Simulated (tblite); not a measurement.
# C2H4Cl2O (dichloromethyl methyl ether): GFN2-xTB

Aim: the vertical ionisation energy of C2H4Cl2O (dichloromethyl methyl ether) at GFN2-xTB, from 2 runs. 

The calculation is run with tblite 0.8.0.

1 further run of the same task is left out (set aside as unsound or not needed).

## (1) The structure to begin with

The species is C2H4Cl2O (9 atoms), meant as a singlet with charge 0. SMILES: `COC(Cl)Cl`. Geometry: a rough force-field guess. This is one conformer, not always the lowest.

Bond lengths: C1–O2 1.464 Å, O2–C3 1.433 Å, C3–Cl4 1.746 Å, C3–Cl5 1.785 Å, C1–H6 1.119 Å, C1–H7 1.066 Å, C1–H8 1.063 Å, C3–H9 1.073 Å. Some angles: C1–O2–C3 113.6°, O2–C3–Cl4 107.3°, O2–C3–Cl5 107.7°, Cl4–C3–Cl5 108.5°, O2–C1–H6 104.6°, O2–C1–H7 107.2°, O2–C1–H8 108.9°, O2–C3–H9 114.1°, Cl4–C3–H9 112.5°, Cl5–C3–H9 106.5°.

## (2) Energy and one-electron properties at GFN2-xTB

calc.py

```python
import json
import numpy as np
from tblite.interface import Calculator

symbols = ["C", "O", "C", "Cl", "Cl", "H", "H", "H", "H"]
numbers = np.array([6, 8, 6, 17, 17, 1, 1, 1, 1])
positions = np.array([
    [0.487600, -1.155100, -0.384700],
    [0.416600, 0.286300, -0.631900],
    [-0.464100, 0.978900, 0.261600],
    [-0.936600, 2.465400, -0.523900],
    [0.464000, 1.386200, 1.731400],
    [-0.556700, -1.521900, -0.551600],
    [1.152300, -1.566500, -1.109700],
    [0.832000, -1.318300, 0.607100],
    [-1.306700, 0.398600, 0.584600],
]) / 0.52917721

calculator = Calculator("GFN2-xTB", numbers, positions, charge=0, uhf=0)
calculator.set("verbosity", 0)
calculator.add("bond-orders")
calculator.add("molecular-multipoles")
result = calculator.singlepoint()

thr = 0.3
print(f"total energy: {result.get('energy') * 627.5095:.8f} kcal/mol")
eps = np.atleast_2d(result.get("orbital-energies")) * 27.211386
occ = np.atleast_2d(result.get("orbital-occupations"))
filled = occ.sum(axis=0) if eps.shape[0] == 1 else occ[0]
homo = np.nonzero(filled > 0.5)[0].max()
print(f"HOMO {eps[0, homo]:.4f} eV")
if homo + 1 < eps.shape[1]:
    print(f"LUMO {eps[0, homo + 1]:.4f} eV, gap {eps[0, homo + 1] - eps[0, homo]:.4f} eV")
mu = result.get("dipole") * 2.541746
print(f"dipole: {np.linalg.norm(mu):.4f} D, components " + " ".join(f"{c:.4f}" for c in mu))
q = result.get("charges")
print("atom     charge    atomic energy/Eh")
for i, (s, e) in enumerate(zip(symbols, result.get("energies"))):
    print(f"{s:<2}{i + 1:<3} {q[i]:9.4f} {e:14.6f}")
bo = result.get("bond-orders")
bo = bo[..., 0] if bo.ndim == 3 else bo
print("Wiberg-Mayer bond orders above {}:".format(thr))
for i in range(len(symbols)):
    for k in range(i):
        if bo[i, k] > thr:
            print(f"  {symbols[k]}{k + 1}-{symbols[i]}{i + 1}  {bo[i, k]:.3f}")
print("traceless quadrupole (xx xy yy xz yz zz, e bohr^2):", np.round(result.get("quadrupole"), 4))
out = {k: np.asarray(result.get(k)).tolist() for k in ("energy", "gradient", "charges", "dipole", "orbital-energies", "orbital-occupations", "bond-orders", "energies", "quadrupole")}
out.update(symbols=symbols, positions=(positions * 0.529177210903).tolist())
json.dump(out, open("results.json", "w"))
```

Launch:

```
python calc.py
```

Output:

```text
total energy: -12215.98911898 kcal/mol
HOMO -11.9298 eV
LUMO -5.6267 eV, gap 6.3031 eV
dipole: 3.1147 D, components -0.7958 -3.0112 -0.0200
atom     charge    atomic energy/Eh
C 1      0.0179      -2.177361
O 2     -0.3011      -4.097672
C 3      0.2597      -2.072187
Cl4     -0.1084      -4.603208
Cl5     -0.1607      -4.619192
H 6      0.0511      -0.481422
H 7      0.0925      -0.470862
H 8      0.0694      -0.478445
H 9      0.0796      -0.467067
Wiberg-Mayer bond orders above 0.3:
  C1-O2  0.952
  O2-C3  1.032
  C3-Cl4  0.985
  C3-Cl5  0.933
  C1-H6  0.983
  C1-H7  0.978
  C1-H8  0.983
  C3-H9  0.962
traceless quadrupole (xx xy yy xz yz zz, e bohr^2): [ 2.3202  0.4724 -0.6217 -2.8211  0.8693 -1.6985]
```

Run time: 0.12 s. Hardware: 1 thread of Arm Neoverse V2, shared host.

Atomic charges (e):

```
atom  Mulliken
  C1    +0.018
  O2    -0.301
  C3    +0.260
 Cl4    -0.108
 Cl5    -0.161
  H6    +0.051
  H7    +0.092
  H8    +0.069
  H9    +0.080
```

## (3) The doublet cation at the same level

molecule.sdf

```

     RDKit          3D

  9  8  0  0  0  0  0  0  0  0999 V2000
    0.4876   -1.1551   -0.3847 C   0  0  0  0  0  0  0  0  0  0  0  0
    0.4166    0.2863   -0.6319 O   0  0  0  0  0  0  0  0  0  0  0  0
   -0.4641    0.9789    0.2616 C   0  0  0  0  0  0  0  0  0  0  0  0
   -0.9366    2.4654   -0.5239 Cl  0  0  0  0  0  0  0  0  0  0  0  0
    0.4640    1.3862    1.7314 Cl  0  0  0  0  0  0  0  0  0  0  0  0
   -0.5567   -1.5219   -0.5516 H   0  0  0  0  0  0  0  0  0  0  0  0
    1.1523   -1.5665   -1.1097 H   0  0  0  0  0  0  0  0  0  0  0  0
    0.8320   -1.3183    0.6071 H   0  0  0  0  0  0  0  0  0  0  0  0
   -1.3067    0.3986    0.5846 H   0  0  0  0  0  0  0  0  0  0  0  0
  2  1  1  0
  3  2  1  0
  4  3  1  0
  5  3  1  0
  6  1  1  0
  7  1  1  0
  8  1  1  0
  9  3  1  0
M  END
$$$$
```

script.py

```python
import json
import numpy as np
from tblite.interface import Calculator
from rdkit import Chem

mol = Chem.MolFromMolFile("molecule.sdf", removeHs=False, sanitize=False)
symbols = [a.GetSymbol() for a in mol.GetAtoms()]
numbers = np.array([a.GetAtomicNum() for a in mol.GetAtoms()])
positions = mol.GetConformer().GetPositions() / 0.529177210903

def energy(solvent=None):
    tb = Calculator("GFN2-xTB", numbers, positions, charge=1, uhf=1)
    tb.set("verbosity", 0)
    if solvent:
        tb.add("gbsa-solvation", solvent)
    return tb.singlepoint()

res = energy()
solvents = ["acetonitrile", "acetone", "cs2", "benzene", "thf", "ether", "dmso", "methanol"]
runs = [energy(s) for s in solvents]
print(f"gas phase: E = {res.get('energy'):.8f} Eh, dipole {np.linalg.norm(res.get('dipole')) * 2.541746:.3f} D")
print("solvent          dG(solv)/kJ/mol   dipole/D")
for s, x in zip(solvents, runs):
    print(f"{s:<14} {(x.get('energy') - res.get('energy')) * 2625.4996:12.4f} {np.linalg.norm(x.get('dipole')) * 2.541746:12.3f}")
out = {k: np.asarray(res.get(k)).tolist() for k in ("energy", "gradient", "charges", "dipole", "orbital-energies", "orbital-occupations")}
out.update(symbols=symbols, positions=(positions * 0.529177210903).tolist(), state_energies=[float(x.get("energy")) for x in runs], state_dipoles=[float(np.linalg.norm(x.get("dipole"))) for x in runs])
json.dump(out, open("results.json", "w"))
```

Launch:

```
python script.py
```

Output:

```text
gas phase: E = -18.92306061 Eh, dipole 2.926 D
solvent          dG(solv)/kJ/mol   dipole/D
acetonitrile      -241.0127        1.981
acetone           -238.8610        1.657
cs2               -155.5665        2.703
benzene           -210.0559        2.062
thf               -223.0157        2.243
ether             -212.3819        1.760
dmso              -241.5438        1.793
methanol          -245.5232        1.642
```

Run time: 0.22 s. Hardware: 1 thread of Arm Neoverse V2, shared host.

Atomic charges (e):

```
atom  Mulliken
  C1    -0.017
  O2    -0.163
  C3    +0.204
 Cl4    +0.190
 Cl5    +0.136
  H6    +0.152
  H7    +0.166
  H8    +0.156
  H9    +0.176
```

## (4) Outcome

At GFN2-xTB:

| quantity | value |
| --- | --- |
| singlet C2H4Cl2O: total energy | -19.46742 Eh |
| singlet C2H4Cl2O: dipole moment | 3.11 D |
| singlet C2H4Cl2O: HOMO energy | -11.93 eV |
| singlet C2H4Cl2O: LUMO energy | -5.63 eV |
| singlet C2H4Cl2O: HOMO–LUMO gap | 6.30 eV |
| singlet C2H4Cl2O: largest force on an atom | 2.621 eV/Å |
| doublet cation: total energy | -18.92306 Eh |
| doublet cation: HOMO energy (as the program lists it) | -17.68 eV |
| doublet cation: LUMO energy (as the program lists it) | -11.14 eV |
| doublet cation: largest force on an atom | 2.826 eV/Å |
| vertical ionisation energy (to the doublet cation) | 14.813 eV |

The vertical ionisation energy comes to 14.81 eV (342 kcal/mol). The largest force (singlet C2H4Cl2O) is 2.62 eV/Å: the shape isn't a stationary point for this species at this level. No empirical shift is applied, and without it xTB methods put this difference several eV too high. Mulliken charges (singlet C2H4Cl2O) run from -0.30 on O2 to +0.26 on C3. Mulliken charges (doublet cation) run from -0.16 on O2 to +0.20 on C3.
